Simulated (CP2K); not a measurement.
# C4H6 (SMILES C=CC=C): PBE/DZVP-MOLOPT-SR-GTH (core potential)

What is the vertical ionisation energy of C4H6 at PBE/DZVP-MOLOPT-SR-GTH (core potential)? 

The calculation is run with CP2K 2026.2.

1 further run of the same task is left out (set aside as unsound or not needed).

### 1 The molecule

C4H6: 10 atoms, total charge 0, spin state singlet. As SMILES, `C=CC=C`. The shape is that of a PBE0-D4/def2-TZVP optimisation. This is one conformer, not always the lowest.

Bond lengths: C1–C2 1.332 Å, C2–C3 1.449 Å, C3–C4 1.332 Å, C1–H5 1.085 Å, C1–H6 1.083 Å, C2–H7 1.088 Å, C3–H8 1.088 Å, C4–H9 1.085 Å, C4–H10 1.083 Å. Some angles: C1–C2–C3 124.1°, C2–C3–C4 124.1°, C1–C2–H7 119.5°, C3–C2–H7 116.4°, C2–C1–H5 121.2°, C2–C1–H6 121.7°, C2–C3–H8 116.4°, C4–C3–H8 119.5°, C3–C4–H9 121.2°, C3–C4–H10 121.7°.

### 2 A single-point energy at PBE/DZVP-MOLOPT-SR-GTH (core potential)

molecule.xyz

```xyz
10

C     -1.238700     0.817200    -1.071400
C     -0.552400     0.453400     0.010700
C      0.569100    -0.463500    -0.010200
C      1.255300    -0.827500     1.072000
H     -0.984700     0.433100    -2.054200
H     -2.072000     1.506400    -1.011400
H     -0.830800     0.855200     0.982800
H      0.847600    -0.865200    -0.982300
H      1.001000    -0.443600     2.054900
H      2.088600    -1.516600     1.012000
```

job.inp

```
&GLOBAL
  PROJECT job
  RUN_TYPE ENERGY
  PRINT_LEVEL MEDIUM
&END GLOBAL

&FORCE_EVAL
  METHOD Quickstep
  &DFT
    BASIS_SET_FILE_NAME BASIS_MOLOPT
    POTENTIAL_FILE_NAME GTH_POTENTIALS
    CHARGE 0
    MULTIPLICITY 1
    &QS
      METHOD GPW
      EPS_DEFAULT 1.0E-10
    &END QS
    &MGRID
      CUTOFF 400
      REL_CUTOFF 50
      NGRIDS 4
    &END MGRID
    &POISSON
      PERIODIC NONE
      POISSON_SOLVER MULTIPOLE
    &END POISSON
    &SCF
      SCF_GUESS ATOMIC
      EPS_SCF 1.0E-06
      MAX_SCF 30
      &OT ON
        MINIMIZER DIIS
        PRECONDITIONER FULL_ALL
      &END OT
      &OUTER_SCF
        EPS_SCF 1.0E-06
        MAX_SCF 10
      &END OUTER_SCF
    &END SCF
    &XC
      &XC_FUNCTIONAL PBE
      &END XC_FUNCTIONAL
    &END XC
    &PRINT
      &MOMENTS
        PERIODIC F
        REFERENCE COM
        MAX_MOMENT 1
      &END MOMENTS
      &MO_CUBES
        NLUMO 5
        NHOMO -1
        WRITE_CUBE F
      &END MO_CUBES
      &HIRSHFELD OFF
      &END HIRSHFELD
    &END PRINT
  &END DFT
  &SUBSYS
    &CELL
      ABC [angstrom] 11.2 10 11.1
      PERIODIC NONE
    &END CELL
    &TOPOLOGY
      COORD_FILE_NAME molecule.xyz
      COORD_FILE_FORMAT XYZ
      &CENTER_COORDINATES
      &END CENTER_COORDINATES
    &END TOPOLOGY
    &KIND C
      BASIS_SET DZVP-MOLOPT-SR-GTH-q4
      POTENTIAL GTH-PBE-q4
    &END KIND
    &KIND H
      BASIS_SET DZVP-MOLOPT-SR-GTH-q1
      POTENTIAL GTH-PBE-q1
    &END KIND
  &END SUBSYS
&END FORCE_EVAL
```

Started as:

```sh
OMP_NUM_THREADS=1 cp2k.psmp -i job.inp > job.out 2>&1
```

Log:

```text
CP2K| version string:                                       CP2K version 2026.2
 CP2K| Input file name                                                   job.inp

 GLOBAL| Basis set file name                                        BASIS_MOLOPT
 GLOBAL| Potential file name                                      GTH_POTENTIALS
 GLOBAL| Coordinate file name                                       molecule.xyz
 GLOBAL| Method name                                                        CP2K
 GLOBAL| Project name                                                        job
 GLOBAL| Run type                                                         ENERGY
 GLOBAL| FFT library                                                       FFTW3
 GLOBAL| Diagonalization library                                       ScaLAPACK
 GLOBAL| Global print level                                               MEDIUM
 GLOBAL| Total number of message passing processes                             1
 GLOBAL| Number of threads for this process                                    1
 GLOBAL| CPU model name                                                  UNKNOWN

 CELL| Volume [angstrom^3]:                                          1243.200000
 CELL| Vector a [angstrom]:      11.200     0.000     0.000   |a| =    11.200000
 CELL| Vector b [angstrom]:       0.000    10.000     0.000   |b| =    10.000000
 CELL| Vector c [angstrom]:       0.000     0.000    11.100   |c| =    11.100000
 CELL| Angle (b,c), alpha [degree]:                                    90.000000
 CELL| Angle (a,c), beta  [degree]:                                    90.000000
 CELL| Angle (a,b), gamma [degree]:                                    90.000000
 CELL| Numerically orthorhombic:                                             YES
 CELL| Periodicity                                                          NONE

 GENERATE|  Preliminary Number of Bonds generated:                             0
 GENERATE|  Achieved consistency in connectivity generation.

 PW_GRID| Information for grid number                                          1
 PW_GRID| Cutoff [a.u.]                                                     25.4
 PW_GRID| spherical cutoff:                                                   NO
 PW_GRID|   Bounds   1              0      49                Points:          50
 PW_GRID|   Bounds   2              0      49                Points:          50
 PW_GRID|   Bounds   3              0      49                Points:          50
 PW_GRID| Volume element (a.u.^3)  0.6712E-01     Volume (a.u.^3)      8389.5296
 PW_GRID| Grid span                                                    HALFSPACE

 DFT| Spin restricted Kohn-Sham (RKS) calculation                            RKS
 DFT| Multiplicity                                                             1
 DFT| Number of spin states                                                    1
 DFT| Charge                                                                   0
 DFT| Self-interaction correction (SIC)                                       NO
 DFT| Cutoffs: density                                              1.000000E-10
 DFT|          gradient                                             1.000000E-10
 DFT|          tau                                                  1.000000E-10
 DFT|          cutoff_smoothing_range                               0.000000E+00
 DFT| XC density smoothing                                                  NONE
 DFT| XC derivatives                                                          PW

 FUNCTIONAL| PBE:

 QS| Method:                                                                 GPW
 QS| Density plane wave grid type                        NON-SPHERICAL FULLSPACE
 QS| Number of grid levels:                                                    4
 QS| Density cutoff [a.u.]:                                                200.0
 QS| Multi grid cutoff [a.u.]: 1) grid level                               200.0
 QS|                           2) grid level                                66.7
 QS|                           3) grid level                                22.2
 QS|                           4) grid level                                 7.4
 QS| Grid level progression factor:                                          3.0
 QS| Relative density cutoff [a.u.]:                                        25.0
 QS| Interaction thresholds: eps_pgf_orb:                                1.0E-05
 QS|                         eps_filter_matrix:                          0.0E+00
 QS|                         eps_core_charge:                            1.0E-12
 QS|                         eps_rho_gspace:                             1.0E-10
 QS|                         eps_rho_rspace:                             1.0E-10
 QS|                         eps_gvg_rspace:                             1.0E-05
 QS|                         eps_ppl:                                    1.0E-02
 QS|                         eps_ppnl:                                   1.0E-07

 ATOMIC KIND INFORMATION

  1. Atomic kind: C                                     Number of atoms:       4

     Orbital Basis Set                                     DZVP-MOLOPT-SR-GTH-q4

       Number of orbital shell sets:                                           1
       Number of orbital shells:                                               5
       Number of primitive Cartesian functions:                                5
[... 136 lines left out ...]
                  Iteration          Convergence                     Energy [au]
[... 6 lines left out ...]
 Energy components [Hartree]           Total Energy ::           -5.246565169473
                                        Band Energy ::           -1.058732595430
                                     Kinetic Energy ::            3.518928170589
                                   Potential Energy ::           -8.765493340062
[... 1 line left out ...]
                                        Core Energy ::           -8.429377169956
                                          XC Energy ::           -1.450183342358
                                     Coulomb Energy ::            4.632995342842
                       Total Pseudopotential Energy ::          -11.978048809389
                       Local Pseudopotential Energy ::          -12.816738187351
                    Nonlocal Pseudopotential Energy ::            0.838689377962
[... 20 lines left out ...]
                  Iteration          Convergence                     Energy [au]
[... 5 lines left out ...]
 Energy components [Hartree]           Total Energy ::           -0.375258667122
                                        Band Energy ::           -0.076317618391
                                     Kinetic Energy ::            0.771356566341
                                   Potential Energy ::           -1.146615233463
[... 1 line left out ...]
                                        Core Energy ::           -0.456090715790
                                          XC Energy ::           -0.314218627334
                                     Coulomb Energy ::            0.395050676003
                       Total Pseudopotential Energy ::           -1.238482237174
                       Local Pseudopotential Energy ::           -1.238482237174
                    Nonlocal Pseudopotential Energy ::            0.000000000000
[... 31 lines left out ...]
  Step     Update method      Time    Convergence         Total energy    Change
[... 1 line left out ...]
  Decoupling Energy:                                              -0.0000747090
[... 1 line left out ...]
  Decoupling Energy:                                               0.0001929523
[... 1 line left out ...]
  Decoupling Energy:                                               0.0001226636
[... 1 line left out ...]
  Decoupling Energy:                                               0.0000195601
[... 1 line left out ...]
  Decoupling Energy:                                              -0.0000003480
[... 1 line left out ...]
  Decoupling Energy:                                              -0.0000023750
[... 1 line left out ...]
  Decoupling Energy:                                              -0.0000014256
[... 1 line left out ...]
  Decoupling Energy:                                              -0.0000031905
[... 1 line left out ...]
  Decoupling Energy:                                              -0.0000024410
[... 1 line left out ...]
  Decoupling Energy:                                              -0.0000026142
[... 1 line left out ...]
  Decoupling Energy:                                              -0.0000025329
    11 OT DIIS     0.15E+00    3.4     0.00037281       -26.2721363011 -1.68E-05
  Decoupling Energy:                                              -0.0000025174
    12 OT DIIS     0.15E+00    3.7     0.00020587       -26.2721414260 -5.12E-06
  Decoupling Energy:                                              -0.0000025051
    13 OT DIIS     0.15E+00    3.5     0.00010387       -26.2721428823 -1.46E-06
  Decoupling Energy:                                              -0.0000025220
    14 OT DIIS     0.15E+00    3.2     0.00005567       -26.2721432620 -3.80E-07
  Decoupling Energy:                                              -0.0000024924
    15 OT DIIS     0.15E+00    3.0     0.00003272       -26.2721433712 -1.09E-07
  Decoupling Energy:                                              -0.0000025130
    16 OT DIIS     0.15E+00    2.9     0.00002009       -26.2721434108 -3.96E-08
  Decoupling Energy:                                              -0.0000025041
    17 OT DIIS     0.15E+00    2.8     0.00001532       -26.2721434209 -1.01E-08
  Decoupling Energy:                                              -0.0000025072
    18 OT DIIS     0.15E+00    2.9     0.00000855       -26.2721434269 -5.97E-09
  Decoupling Energy:                                              -0.0000025075
    19 OT DIIS     0.15E+00    2.9     0.00000515       -26.2721434287 -1.82E-09
  Decoupling Energy:                                              -0.0000025075
    20 OT DIIS     0.15E+00    2.9     0.00000277       -26.2721434295 -8.35E-10
  Decoupling Energy:                                              -0.0000025080
    21 OT DIIS     0.15E+00    2.9     0.00000190       -26.2721434298 -2.75E-10
  Decoupling Energy:                                              -0.0000025084
    22 OT DIIS     0.15E+00    2.9     0.00000105       -26.2721434299 -1.29E-10
  Decoupling Energy:                                              -0.0000025079
    23 OT DIIS     0.15E+00    2.9     0.00000068       -26.2721434300 -4.30E-11

  *** SCF run converged in    23 steps ***

  Electronic density on regular grids:        -21.9999999999        0.0000000001
  Core density on regular grids:               21.9999999983       -0.0000000017
  Total charge density on r-space grids:       -0.0000000017
  Total charge density g-space grids:          -0.0000000017

  Overlap energy of the core charge distribution:               0.00000402910415
  Self energy of the core charge distribution:                -61.80287546027719
  Core Hamiltonian energy:                                     19.71148719679997
  Hartree energy:                                              24.90856457463358
  Exchange-correlation energy:                                 -9.08932377022921

  Total energy:                                               -26.27214342996870

  outer SCF iter =    1 RMS gradient =   0.68E-06 energy =        -26.2721434300
  outer SCF loop converged in   1 iterations or   23 steps

 !-----------------------------------------------------------------------------!
                     Mulliken Population Analysis

 #  Atom  Element  Kind  Atomic population                           Net charge
       1     C        1          4.119734                             -0.119734
       2     C        1          4.047417                             -0.047417
       3     C        1          4.047419                             -0.047419
[... 6 lines of this table left out ...]
      10     H        2          0.944286                              0.055714
 # Total charge                             22.000000                 -0.000000

 !-----------------------------------------------------------------------------!

 ELECTRIC/MAGNETIC MOMENTS
  Reference Point [Bohr]             10.58250478      9.44862714     10.48784359
  Charges
    Electronic=    -22.00000000    Core=    22.00000000    Total=    -0.00000000
  Dipoles are based on the traditional operator.
  Dipole moment [Debye]
    X= -0.1145791E-03 Y= -0.1404846E-04 Z= -0.2778504E-04  Total=      0.0001187

  Eigenvalues of the occupied subspace spin            1
 ---------------------------------------------
      -0.73283754     -0.66392171     -0.54337464     -0.49425219
      -0.41651365     -0.41319124     -0.34598413     -0.33791533
      -0.30012578     -0.29261858     -0.20958546
 Fermi Energy [eV] :   -5.703110

  Using OT eigensolver for additional unoccupied orbitals spin            1
  Lowest Eigenvalues of the unoccupied subspace spin            1
 -----------------------------------------------------
 OT| Eigensolver reached convergence in 103 iterations
      -0.05963980      0.03398612      0.11485211      0.14363093
       0.14543785

 HOMO - LUMO gap [eV] :    4.080229

 ENERGY| Total FORCE_EVAL ( QS ) energy [hartree]            -26.272143429968704

 MEMORY| Estimated peak process memory [MiB]                                 903

 -------------------------------------------------------------------------------
 ----                             MULTIGRID INFO                            ----
 -------------------------------------------------------------------------------
 count for grid        1:           4084          cutoff [a.u.]          200.00
 count for grid        2:           2039          cutoff [a.u.]           66.67
 count for grid        3:           1243          cutoff [a.u.]           22.22
 count for grid        4:            355          cutoff [a.u.]            7.41
 total gridlevel count  :           7721

 -------------------------------------------------------------------------------
 -                                                                             -
 -                                T I M I N G                                  -
 -                                                                             -
 -------------------------------------------------------------------------------
 SUBROUTINE                       CALLS  ASD         SELF TIME        TOTAL TIME
                                MAXIMUM       AVERAGE  MAXIMUM  AVERAGE  MAXIMUM
 CP2K                                 1  1.0    0.148    0.148   73.644   73.644
 qs_energies                          1  2.0    0.000    0.000   72.843   72.843
 scf_env_do_scf                       1  3.0    0.000    0.000   71.436   71.436
 scf_env_do_scf_inner_loop           23  4.0    0.002    0.002   68.718   68.718
 qs_ks_update_qs_env                 24  5.0    0.000    0.000   60.263   60.263
 rebuild_ks_matrix                   23  6.0    0.000    0.000   60.261   60.261
 qs_ks_build_kohn_sham_matrix        23  7.0    0.003    0.003   60.261   60.261
 fft_wrap_pw1pw2                    397 10.3    0.008    0.008   48.057   48.057
 fft_wrap_pw1pw2_200                256 11.8    3.479    3.479   46.833   46.833
 qs_vxc_create                       23  8.0    0.001    0.001   46.469   46.469
 xc_vxc_pw_create                    23  9.0    0.324    0.324   46.468   46.468
 fft3d_s                            398 12.3   29.362   29.362   29.373   29.373
 xc_pw_derive                       138 11.0    0.002    0.002   27.591   27.591
 xc_rho_set_and_dset_create          23 10.0    0.418    0.418   26.279   26.279
 xc_pw_divergence                    23 10.0    0.001    0.001   19.705   19.705
 -------------------------------------------------------------------------------

 -------------------------------------------------------------------------------
```

Wall time 74 s (1 thread of Arm Neoverse N1, shared host); peak memory 0.91 GiB.

[end of part 1 of 2]
